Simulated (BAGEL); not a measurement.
# singlet CH4FSi+: a chain of runs

We compute the energy (singlet CH4FSi+, HF/cc-pVDZ), then the energy (doublet CH4FSi, NEVPT2(3,3)/cc-pVDZ), then the energy (doublet CH4FSi, CASPT2(3,3)/cc-pVDZ) of CH4FSi. 

The results are computed with BAGEL 1.2.2.

3 further runs of the same task are left out: 3 set aside as unsound or not needed.

**1. The molecule**

CH4FSi+: 7 atoms, total charge +1, spin state singlet. As SMILES of the parent species, `C[SiH]F`. One bond was lengthened or shortened from a relaxed shape. That shape belongs to the parent species and isn't relaxed for this state.

Bond lengths: C1–Si2 1.864 Å, Si2–F3 1.609 Å, C1–H4 1.091 Å, C1–H5 1.093 Å, C1–H6 1.094 Å, Si2–H7 1.270 Å. Angles: C1–Si2–F3 108.7°, C1–Si2–H7 111.7°, F3–Si2–H7 106.7°, Si2–C1–H4 111.5°, Si2–C1–H5 109.9°, Si2–C1–H6 110.0°, H4–C1–H5 108.4°, H4–C1–H6 108.5°, H5–C1–H6 108.5°.

**2. The energy at HF/cc-pVDZ (density fitting with svp-jkfit) (run 1)**

File job.json:

```json
{ "bagel" : [

{
  "title" : "molecule",
  "basis" : "cc-pvdz.json",
  "df_basis" : "svp-jkfit",
  "angstrom" : true,
  "geometry" : [
    { "atom" : "C", "xyz" : [      -0.489381,       0.512540,      -0.207561 ] },
    { "atom" : "Si", "xyz" : [       1.081519,      -0.471060,      -0.013661 ] },
    { "atom" : "F", "xyz" : [       0.804819,      -1.689760,       1.000039 ] },
    { "atom" : "H", "xyz" : [      -1.280781,      -0.084760,      -0.663661 ] },
    { "atom" : "H", "xyz" : [      -0.306081,       1.383940,      -0.841261 ] },
    { "atom" : "H", "xyz" : [      -0.836581,       0.861340,       0.770039 ] },
    { "atom" : "H", "xyz" : [       2.011300,       0.226000,       0.498700 ] }
  ]
},

{ "title" : "hf", "charge" : 1 },

{ "title" : "print", "file" : "orbitals.molden", "orbitals" : true }

]}
```

The basis set cc-pVDZ is read from a file made from the Basis Set Exchange's data (not shown).

Launch:

```bash
$ BAGEL_NUM_THREADS=1 BAGEL job.json > job.out
```

The program printed:

```text
* using 1 threads per process

  ===============================================================
  ===============================================================

  *** Geometry ***

  { "atom" : "C", "xyz" : [     -0.924796,      0.968560,     -0.392233 ] },
  { "atom" : "Si", "xyz" : [      2.043775,     -0.890174,     -0.025816 ] },
  { "atom" : "F", "xyz" : [      1.520887,     -3.193184,      1.889800 ] },
  { "atom" : "H", "xyz" : [     -2.420325,     -0.160173,     -1.254138 ] },
  { "atom" : "H", "xyz" : [     -0.578409,      2.615268,     -1.589753 ] },
  { "atom" : "H", "xyz" : [     -1.580909,      1.627697,      1.455163 ] },
  { "atom" : "H", "xyz" : [      3.800806,      0.427078,      0.942406 ] },

  Number of auxiliary basis functions:      352

  Since a DF basis is specified, we compute 2- and 3-index integrals:
    o Being stored without compression. Storage requirement is 0.012 GB

  Number of basis functions:       66
  Number of electrons      :       33

    * METHOD: MOLECULE                             0.12

  *** RHF ***

  === Nuclear Repulsion ===
   107.9977448248

      * DIIS with orbital gradients will be used.

  === RHF iteration (cc-pvdz.json) ===
      0       -428.08530900          0.01768913           0.03
      1       -428.20502116          0.01149449           0.02
      2       -428.26298905          0.00194079           0.03
      3       -428.26494296          0.00074998           0.03
      4       -428.26524701          0.00018277           0.03
      5       -428.26528043          0.00006295           0.03
      6       -428.26528507          0.00001902           0.03
      7       -428.26528553          0.00000526           0.03
      8       -428.26528557          0.00000153           0.03
      9       -428.26528557          0.00000047           0.03
     10       -428.26528557          0.00000017           0.03
     11       -428.26528557          0.00000004           0.03
     12       -428.26528557          0.00000001           0.03
     13       -428.26528557          0.00000000           0.03
    * SCF iteration converged.

    * Permanent dipole moment:
           (   -0.573631,    -0.814750,     1.368311) a.u.

    * METHOD: HF                                   0.49

    * METHOD: PRINT                                0.01

  ===============================================================
```

Wall time 0.75 s (1 thread of Arm Neoverse V1, shared host); peak memory 0.15 GiB.

**3. Doublet neutral CH4FSi: the energy at NEVPT2(3,3)/cc-pVDZ (density fitting with svp-jkfit) (run 2)**

File input.json:

```json
{ "bagel" : [

{
  "title" : "molecule",
  "basis" : "cc-pvdz.json",
  "df_basis" : "svp-jkfit",
  "angstrom" : true,
  "geometry" : [
    { "atom" : "C", "xyz" : [      -0.489381,       0.512540,      -0.207561 ] },
    { "atom" : "Si", "xyz" : [       1.081519,      -0.471060,      -0.013661 ] },
    { "atom" : "F", "xyz" : [       0.804819,      -1.689760,       1.000039 ] },
    { "atom" : "H", "xyz" : [      -1.280781,      -0.084760,      -0.663661 ] },
    { "atom" : "H", "xyz" : [      -0.306081,       1.383940,      -0.841261 ] },
    { "atom" : "H", "xyz" : [      -0.836581,       0.861340,       0.770039 ] },
    { "atom" : "H", "xyz" : [       2.011300,       0.226000,       0.498700 ] }
  ]
},

{ "title" : "hf", "charge" : 1 },

{ "title" : "casscf", "nstate" : 1, "nact" : 3, "nclosed" : 15, "nspin" : 1, "active" : [10, 17, 21], "maxiter" : 200, "natocc" : true },

{
  "title" : "nevpt2",
  "nstate" : 1,
  "nact" : 3,
  "nclosed" : 15,
  "nspin" : 1,
  "active" : [10, 17, 21],
  "maxiter" : 200,
  "natocc" : true,
  "ncore" : 7
},

{ "title" : "print", "file" : "orbitals.molden", "orbitals" : true }

]}
```

The basis set cc-pVDZ is read from a file made from the Basis Set Exchange's data (not shown).

Launch:

```bash
$ BAGEL_NUM_THREADS=1 BAGEL input.json > input.out
```

The program printed:

```text
* using 1 threads per process

  ===============================================================
  ===============================================================

  *** Geometry ***

  { "atom" : "C", "xyz" : [     -0.924796,      0.968560,     -0.392233 ] },
  { "atom" : "Si", "xyz" : [      2.043775,     -0.890174,     -0.025816 ] },
  { "atom" : "F", "xyz" : [      1.520887,     -3.193184,      1.889800 ] },
  { "atom" : "H", "xyz" : [     -2.420325,     -0.160173,     -1.254138 ] },
  { "atom" : "H", "xyz" : [     -0.578409,      2.615268,     -1.589753 ] },
  { "atom" : "H", "xyz" : [     -1.580909,      1.627697,      1.455163 ] },
  { "atom" : "H", "xyz" : [      3.800806,      0.427078,      0.942406 ] },

  Number of auxiliary basis functions:      352

  Since a DF basis is specified, we compute 2- and 3-index integrals:
    o Being stored without compression. Storage requirement is 0.012 GB

  Number of basis functions:       66
  Number of electrons      :       33

    * METHOD: MOLECULE                             0.12

  *** RHF ***

  === Nuclear Repulsion ===
   107.9977448248

      * DIIS with orbital gradients will be used.

  === RHF iteration (cc-pvdz.json) ===
      0       -428.08530900          0.01768913           0.03
      1       -428.20502116          0.01149449           0.03
      2       -428.26298905          0.00194079           0.03
      3       -428.26494296          0.00074998           0.03
      4       -428.26524701          0.00018277           0.03
      5       -428.26528043          0.00006295           0.03
      6       -428.26528507          0.00001902           0.03
      7       -428.26528553          0.00000526           0.03
      8       -428.26528557          0.00000153           0.03
      9       -428.26528557          0.00000047           0.03
     10       -428.26528557          0.00000017           0.03
     11       -428.26528557          0.00000004           0.03
     12       -428.26528557          0.00000001           0.03
     13       -428.26528557          0.00000000           0.03
    * SCF iteration converged.

    * Permanent dipole moment:
           (   -0.573631,    -0.814750,     1.368311) a.u.

    * METHOD: HF                                   0.48

  ---------------------------
      CASSCF calculation
  ---------------------------

    ==== Active orbitals : =====
         Orbital 10
         Orbital 17
         Orbital 21
    ============================

    * nstate   :      1
    * nclosed  :     15
    * nact     :      3
    * nvirt    :     48
  === CASSCF iteration (cc-pvdz.json) ===

    * Using the second-order algorithm

      0  0      -428.53841388     1.54e-02      0.01

      1  0      -428.56687300     7.46e-04      0.17

      2  0      -428.56750067     1.13e-04      0.16

      3  0      -428.56888642     2.30e-04      0.15

      4  0      -428.57468553     7.38e-04      0.15

      5  0      -428.57695453     4.44e-04      0.17

      6  0      -428.57709058     4.39e-05      0.20

      7  0      -428.57709660     1.56e-05      0.18

      8  0      -428.57709699     5.74e-06      0.19

      9  0      -428.57709702     2.03e-06      0.19

     10  0      -428.57709702     7.02e-07      0.19

     11  0      -428.57709702     2.39e-07      0.19

     12  0      -428.57709702     8.09e-08      0.19

     13  0      -428.57709702     2.72e-08      0.17

     14  0      -428.57709702     9.14e-09      0.16

    * Second-order optimization converged. *

     guess   0:   closed 1..                  open .1.

  === FCI iteration ===

      0  0      -428.56659800     4.69e-02      0.00
      1  0      -428.57707812     1.45e-03      0.00
      2  0      -428.57709669     2.24e-04      0.00
      3  0      -428.57709702     1.61e-05      0.00
      4  0      -428.57709702     2.84e-06      0.00
      5  0      -428.57709702     1.85e-07      0.00
      6  0      -428.57709702     3.35e-08      0.00
      7  0 *    -428.57709702     8.05e-16      0.00

     * ci vector, state   0, <S^2> = 0.7500
       2a.     0.9971838750
       .a2     0.0673638491

    * METHOD: CASSCF                               2.55

    * freezing 7 orbitals

  === DF-NEVPT2 calculation ===

    * 3-index integral transformation done
    * assembly done

      NEVPT2 correlation energy:   -0.3992656864      0.08

          (+0)     -0.3441236893
          (+0)'    -0.0039209208
          (+1)     -0.0132467758
          (+1)'    -0.0000711529
          (+2)     -0.0002056033
          (-1)     -0.0218912513
          (-1)'    -0.0019026840
          (-2)     -0.0139036090

      NEVPT2 total energy:       -428.9763627085

    * METHOD: NEVPT2                               0.15

    * METHOD: PRINT                                0.01

  ===============================================================
```

Wall time 3.6 s (1 thread of Arm Neoverse V1, shared host); peak memory 0.15 GiB.

**4. Doublet neutral CH4FSi: a single-point energy at CASPT2(3,3)/cc-pVDZ (density fitting with svp-jkfit) (run 3)**

File job.json:

```json
{ "bagel": [

{
  "title": "molecule",
  "basis": "cc-pvdz.json",
  "df_basis": "svp-jkfit",
  "angstrom": true,
  "geometry": [
    { "atom": "C", "xyz": [      -0.489381,       0.512540,      -0.207561 ] },
    { "atom": "Si", "xyz": [       1.081519,      -0.471060,      -0.013661 ] },
    { "atom": "F", "xyz": [       0.804819,      -1.689760,       1.000039 ] },
    { "atom": "H", "xyz": [      -1.280781,      -0.084760,      -0.663661 ] },
    { "atom": "H", "xyz": [      -0.306081,       1.383940,      -0.841261 ] },
    { "atom": "H", "xyz": [      -0.836581,       0.861340,       0.770039 ] },
    { "atom": "H", "xyz": [       2.011300,       0.226000,       0.498700 ] }
  ]
},

{ "title": "hf", "charge": 1 },

{ "title": "casscf", "nstate": 1, "nact": 3, "nclosed": 15, "nspin": 1, "active": [10, 17, 21], "maxiter": 200, "natocc": true },

{ "title": "print", "file": "orbitals.molden", "orbitals": true },

{ "title": "smith", "method": "caspt2", "ms": true, "xms": true, "sssr": true, "shift": 0.2, "shift_imag": true, "ncore": 7 }

]}
```

The basis set cc-pVDZ is read from a file made from the Basis Set Exchange's data (not shown).

Launch:

```bash
$ BAGEL_NUM_THREADS=1 BAGEL job.json > job.out
```

The program printed:

```text
* using 1 threads per process

  ===============================================================
  ===============================================================

  *** Geometry ***

  { "atom" : "C", "xyz" : [     -0.924796,      0.968560,     -0.392233 ] },
  { "atom" : "Si", "xyz" : [      2.043775,     -0.890174,     -0.025816 ] },
  { "atom" : "F", "xyz" : [      1.520887,     -3.193184,      1.889800 ] },
  { "atom" : "H", "xyz" : [     -2.420325,     -0.160173,     -1.254138 ] },
  { "atom" : "H", "xyz" : [     -0.578409,      2.615268,     -1.589753 ] },
  { "atom" : "H", "xyz" : [     -1.580909,      1.627697,      1.455163 ] },
  { "atom" : "H", "xyz" : [      3.800806,      0.427078,      0.942406 ] },

  Number of auxiliary basis functions:      352

  Since a DF basis is specified, we compute 2- and 3-index integrals:
    o Being stored without compression. Storage requirement is 0.012 GB

  Number of basis functions:       66
  Number of electrons      :       33

    * METHOD: MOLECULE                             0.12

  *** RHF ***

  === Nuclear Repulsion ===
   107.9977448248

      * DIIS with orbital gradients will be used.

  === RHF iteration (cc-pvdz.json) ===
      0       -428.08530900          0.01768913           0.03
      1       -428.20502116          0.01149449           0.03
      2       -428.26298905          0.00194079           0.03
      3       -428.26494296          0.00074998           0.03
      4       -428.26524701          0.00018277           0.03
      5       -428.26528043          0.00006295           0.03
      6       -428.26528507          0.00001902           0.03
      7       -428.26528553          0.00000526           0.03
      8       -428.26528557          0.00000153           0.03
      9       -428.26528557          0.00000047           0.03
     10       -428.26528557          0.00000017           0.03
     11       -428.26528557          0.00000004           0.03
     12       -428.26528557          0.00000001           0.03
     13       -428.26528557          0.00000000           0.03
    * SCF iteration converged.

    * Permanent dipole moment:
           (   -0.573631,    -0.814750,     1.368311) a.u.

    * METHOD: HF                                   0.48

  ---------------------------
      CASSCF calculation
  ---------------------------

    ==== Active orbitals : =====
         Orbital 10
         Orbital 17
         Orbital 21
    ============================

    * nstate   :      1
    * nclosed  :     15
    * nact     :      3
    * nvirt    :     48
  === CASSCF iteration (cc-pvdz.json) ===

    * Using the second-order algorithm

      0  0      -428.53841388     1.54e-02      0.01

      1  0      -428.56687300     7.46e-04      0.17

      2  0      -428.56750067     1.13e-04      0.16

      3  0      -428.56888642     2.30e-04      0.15

      4  0      -428.57468553     7.38e-04      0.15

      5  0      -428.57695453     4.44e-04      0.17

      6  0      -428.57709058     4.39e-05      0.20

      7  0      -428.57709660     1.56e-05      0.18

      8  0      -428.57709699     5.74e-06      0.19

      9  0      -428.57709702     2.03e-06      0.19

     10  0      -428.57709702     7.02e-07      0.19

     11  0      -428.57709702     2.39e-07      0.19

     12  0      -428.57709702     8.09e-08      0.19

     13  0      -428.57709702     2.72e-08      0.17

     14  0      -428.57709702     9.14e-09      0.16

    * Second-order optimization converged. *

     guess   0:   closed 1..                  open .1.

  === FCI iteration ===

      0  0      -428.56659800     4.69e-02      0.00
      1  0      -428.57707812     1.45e-03      0.00
      2  0      -428.57709669     2.24e-04      0.00
      3  0      -428.57709702     1.61e-05      0.00
      4  0      -428.57709702     2.84e-06      0.00
      5  0      -428.57709702     1.85e-07      0.00
      6  0      -428.57709702     3.35e-08      0.00
      7  0 *    -428.57709702     8.05e-16      0.00

     * ci vector, state   0, <S^2> = 0.7500
       2a.     0.9971838750
       .a2     0.0673638491

    * METHOD: CASSCF                               2.55

    * METHOD: PRINT                                0.01

  === SMITH program ===

    * freezing 7 orbitals

    * Approximate memory requirement for SMITH calulation per MPI process:
      o Storage requirement for T-amplitude, lambda, and residual is 0.01 GB
      o Storage requirement for MO integrals is 0.00 GB
    * Calculating and saving rdm4f

    * Zeroth order energy : state  0       -1.2947697807

    * CASPT2 iteration is performed using orthogonal basis

      -------------------------------------------  CASPT2 iteration  ---------------------------------------------------
       #      aibj      arbs      arbi      airj      risj      airs      arst      rist         Etot      error   time
      ------------------------------------------------------------------------------------------------------------------

       0  -0.34438  -0.01712  -0.02344  -0.01518  -0.00032  -0.00388  -0.00189  -0.00007   -0.4062769  0.0016808   0.04
       1  -0.34469  -0.01720  -0.02353  -0.01538  -0.00034  -0.00399  -0.00195  -0.00007   -0.4071552  0.0003172   0.03
       2  -0.34470  -0.01721  -0.02354  -0.01539  -0.00034  -0.00399  -0.00195  -0.00007   -0.4071859  0.0000736   0.04
       3  -0.34469  -0.01721  -0.02354  -0.01539  -0.00035  -0.00399  -0.00195  -0.00007   -0.4071873  0.0000165   0.04
       4  -0.34469  -0.01721  -0.02354  -0.01539  -0.00034  -0.00399  -0.00195  -0.00007   -0.4071874  0.0000037   0.04
       5  -0.34469  -0.01721  -0.02354  -0.01539  -0.00035  -0.00399  -0.00195  -0.00007   -0.4071874  0.0000008   0.04

      ------------------------------------------------------------------------------------------------------------------

    * CASPT2 energy : state  0     -428.9860214827
        w/o shift correction       -428.9842844156
        reference weight              0.8934104228

    * METHOD: SMITH                                0.32

  ===============================================================
```

Run time: 3.6 s. Hardware: 1 thread of Arm Neoverse V1, shared host; peak memory 0.15 GiB.

**5. Results**

| quantity | value |
| --- | --- |
| run 1, HF/cc-pVDZ: total energy | -428.26529 Eh |
| run 1, HF/cc-pVDZ: HOMO energy | -19.54 eV |
| run 1, HF/cc-pVDZ: LUMO energy | -7.34 eV |
| run 1, HF/cc-pVDZ: HOMO–LUMO gap | 12.19 eV |
| doublet neutral CH4FSi, run 2: total energy | -428.97636 Eh |
| doublet neutral CH4FSi, run 3: total energy | -428.98602 Eh |
